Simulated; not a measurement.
Input:

```yaml
crystal:
  periodic: [false, false, false]
  atoms:
    - { symbol: Si, position_ang: [-0.191713, -0.207144, -0.043449] }
    - { symbol: O, position_ang: [1.125263, 0.831943, 0.376469] }
    - { symbol: H, position_ang: [0.365715, -1.4298, -0.679099] }
    - { symbol: H, position_ang: [-0.969339, -0.509391, 1.188177] }
    - { symbol: "N", position_ang: [-1.267344, 0.537233, -1.16077] }
    - { symbol: H, position_ang: [1.767715, -0.921633, 1.67274] }
    - { symbol: H, position_ang: [1.383709, -1.502859, 1.766403] }
    - { symbol: H, position_ang: [1.046951, 1.683074, -0.067347] }
    - { symbol: H, position_ang: [-1.179368, 0.447364, -2.163974] }
    - { symbol: H, position_ang: [-2.081589, 1.071313, -0.88925] }
basis:
  gaussian: { orbitals: def2-SVP }
hamiltonian:
  xc: pbe0
  dispersion: d4
relax:
  f_tol: 0.03
  max_steps: 50
```

Command:

```bash
$ dft run input.yaml --threads 2 --pin off --max-ram 3072MiB --backend cpu --events-out ev --progress --plain --runs-dir out
```

Hardware: 2 threads of Intel(R) Xeon(R) Platinum 8488C (Sapphire Rapids) (shared host).

Roughly how long does this run take, and how much memory?

41 s, with a peak of 0.16 GiB, for 22 ionic steps.
